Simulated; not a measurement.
Geometry (Å), basis aug-cc-pVDZ:
```xyz
9

C      1.32388    -0.33985     0.00172
C      0.13350     0.54572    -0.00149
N     -1.30430    -0.04548    -0.00060
H      1.36721    -0.97231     0.90416
H      1.36822    -0.97748    -0.89703
H      0.12900     1.20415    -0.88342
H      0.12801     1.20920     0.87664
H     -1.30376    -0.68794     0.79374
H     -1.30287    -0.69249    -0.79124
```

Output of a run of the program:

```
WARN dft: RAYON_NUM_THREADS=4 ignored (pool sized by the plan → 4); use --threads N
Functional definition: HF
integrals: 0.24 GiB planned
1208 factors; integrals over basis functions are off by at most 7.4e-4 eV
mean field: 0.41 GiB planned
mean field evaluation 1: about -3632.8346 eV, gradient 2.7e1 eV
mean field evaluation 2: about -3632.8351 eV, gradient 2.7e1 eV
mean field evaluation 4: about -3635.1144 eV, gradient 3.7e0 eV
mean field evaluation 8: about -3635.1744 eV, gradient 1.1e-1 eV
mean field evaluation 16: about -3635.1693 eV, gradient 8.5e-1 eV
mean field -3635.17471080 eV, -133.5902066121 hartree, gradient 2.5e-6 eV, S^2 0.000000; 0 other end points of the search recorded, 0 dependent functions left out
3 core orbitals not correlated
reference -3635.17471080 eV, -133.5902066121 hartree; 10, 10 occupied and 110, 110 virtual orbitals, 1208 factors
densities: 1.34 GiB planned
second order -14.03248507 eV of doubles, -0.00000000 eV of singles
coupled cluster: 0.73 GiB planned
cycle   1  -14.48257268 eV  change   -4.5e-1 eV  update   1.0e-1
cycle   2  -14.82000225 eV  change   -3.4e-1 eV  update   3.5e-2
cycle   3  -14.94418098 eV  change   -1.2e-1 eV  update   2.9e-2
cycle   4  -14.96567301 eV  change   -2.1e-2 eV  update   1.3e-2
cycle   5  -14.95622743 eV  change    9.4e-3 eV  update   9.2e-3
cycle   6  -14.95562626 eV  change    6.0e-4 eV  update   5.4e-3
cycle   7  -14.95629990 eV  change   -6.7e-4 eV  update   2.4e-3
cycle   8  -14.95576129 eV  change    5.4e-4 eV  update   1.3e-3
cycle   9  -14.95599062 eV  change   -2.3e-4 eV  update   7.0e-4
cycle  10  -14.95641782 eV  change   -4.3e-4 eV  update   4.1e-4
cycle  11  -14.95606381 eV  change    3.5e-4 eV  update   2.2e-4
cycle  12  -14.95609904 eV  change   -3.5e-5 eV  update   1.1e-4
cycle  13  -14.95611586 eV  change   -1.7e-5 eV  update   4.6e-5
cycle  14  -14.95613324 eV  change   -1.7e-5 eV  update   2.1e-5
cycle  15  -14.95615398 eV  change   -2.1e-5 eV  update   8.3e-6
cycle  16  -14.95615686 eV  change   -2.9e-6 eV  update   3.1e-6
cycle  17  -14.95615559 eV  change    1.3e-6 eV  update   1.6e-6
perturbative correction -0.57085997 eV, -0.0209787168 hartree
the calculation of the forces begins
Total energy: -3650.70172636 eV, -134.1608139094 hartree
Atom 0 at     1.323875    -0.339851     0.001717 Å, force     0.222606    -0.159749     0.000583 eV/Å
Atom 1 at     0.133501     0.545719    -0.001492 Å, force    -0.562354     0.275502    -0.001106 eV/Å
Atom 2 at    -1.304296    -0.045476    -0.000600 Å, force     0.112634     0.348353    -0.000937 eV/Å
Atom 3 at     1.367211    -0.972307     0.904158 Å, force     0.121496    -0.229817     0.428488 eV/Å
Atom 4 at     1.368220    -0.977478    -0.897029 Å, force     0.121975    -0.232274    -0.427025 eV/Å
Atom 5 at     0.129000     1.204149    -0.883425 Å, force     0.017660     0.247300    -0.341637 eV/Å
Atom 6 at     0.128015     1.209202     0.876640 Å, force     0.017278     0.249258     0.340231 eV/Å
Atom 7 at    -1.303758    -0.687943     0.793744 Å, force    -0.025815    -0.248429     0.299451 eV/Å
Atom 8 at    -1.302871    -0.692494    -0.791240 Å, force    -0.025480    -0.250145    -0.298048 eV/Å
Dipole moment:    -0.664058    -0.007046    -0.000352 e Å
```

Q: Write an input that produces this run.

A: One answer among several that fit: 
Input:
```yaml
crystal:
  periodic: [false, false, false]
  atoms:
    - {symbol: C, position_ang: [1.32387517, -0.33985083, 0.00171701]}
    - {symbol: C, position_ang: [0.13350059, 0.54571857, -0.00149199]}
    - {symbol: N, position_ang: [-1.30429584, -0.04547649, -0.00059978]}
    - {symbol: H, position_ang: [1.36721107, -0.97230732, 0.90415822]}
    - {symbol: H, position_ang: [1.36821965, -0.97747849, -0.89702872]}
    - {symbol: H, position_ang: [0.12900011, 1.20414918, -0.88342468]}
    - {symbol: H, position_ang: [0.12801455, 1.20920228, 0.87663992]}
    - {symbol: H, position_ang: [-1.30375831, -0.68794311, 0.79374403]}
    - {symbol: H, position_ang: [-1.30287079, -0.69249357, -0.79124042]}
basis:
  gaussian:
    orbitals: aug-cc-pVDZ
total_charge: -1
magnetization: {spin_polarized: false}
correlation: {method: ccsd_t, electrons: outside_noble_gas}
output: {forces: true}
```
